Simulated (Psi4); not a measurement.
C$_{2}$H$_{3}$O$_{2}$, quartet, at a GFN2-xTB geometry of the parent state (a higher spin typed on purpose: this is the acetyloxy radical, CH$_{3}$COO, whose ground state is a doublet, so the quartet is an excited state).

Here is a job for Psi4.
```
memory 2 GB

molecule {
0 4
C    -0.24174372    0.21438932    0.00455158
O     0.23038029    1.31548410    0.01249130
O    -1.27974546   -0.38217417    0.00729602
C     1.02387385   -0.90543389   -0.01924901
H     1.94922038   -0.34541071   -0.02138327
H     0.88457216   -1.49737251    0.87617804
H     0.86834805   -1.47742881   -0.92490868
}

set {
  basis 6-31g
  reference uks
}

energy('r2scan')
print_variables()
```

### Question
What does this run give for the number of basis functions, dipole moment, <S^2>?

### Answer

| Item | Value |
|---|---|
| number of basis functions | 42 |
| dipole moment | 2.20 D |
| <S^2> | 3.761 |

These values belong to the state on which the SCF converged, which isn't shown to be the lowest.
